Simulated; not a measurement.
C₄H₈S (`C=C(C)CS`), relaxed with RKS PBE0-D4/def2-TZVP from a PBE-D4/def2-SVP geometry. The force threshold is 0.005 eV/Å; the program also tests the step.

Total charge 0; spin multiplicity 1.

Start:

```xyz
13

C     0.399    1.154    1.107
C     0.211    0.318    0.063
C     1.333   -0.435   -0.598
C    -1.173    0.093   -0.491
S    -1.791   -1.634   -0.265
H     1.401    1.328    1.530
H    -0.443    1.694    1.570
H     1.441   -0.128   -1.661
H     2.302   -0.268   -0.089
H     1.114   -1.524   -0.606
H    -1.903    0.807   -0.060
H    -1.186    0.224   -1.595
H    -1.706   -1.627    1.096
```

| step | energy (eV) | largest force (eV/Å) | largest move (Å) |
| --- | --- | --- | --- |
| 1 | -15106.4533 | 0.692 | 0.000 |
| 2 | -15106.5131 | 0.237 | 0.030 |
| 3 | -15106.5182 | 0.065 | 0.027 |
| 4 | -15106.5190 | 0.057 | 0.025 |
| 5 | -15106.5194 | 0.026 | 0.009 |
| 6 | -15106.5194 | 0.012 | 0.002 |
| 7 | -15106.5194 | 0.003 | 0.003 |

End:

```xyz
13

C     0.394    1.129    1.094
C     0.209    0.308    0.065
C     1.328   -0.428   -0.597
C    -1.163    0.089   -0.488
S    -1.785   -1.606   -0.248
H     1.379    1.301    1.511
H    -0.436    1.658    1.552
H     1.422   -0.123   -1.645
H     2.279   -0.242   -0.099
H     1.134   -1.504   -0.597
H    -1.876    0.797   -0.067
H    -1.169    0.215   -1.575
H    -1.717   -1.594    1.093
```

It took 23 s on 4 threads of an Arm Neoverse V2 on a shared host, with 0.57 GiB of host memory at the peak.
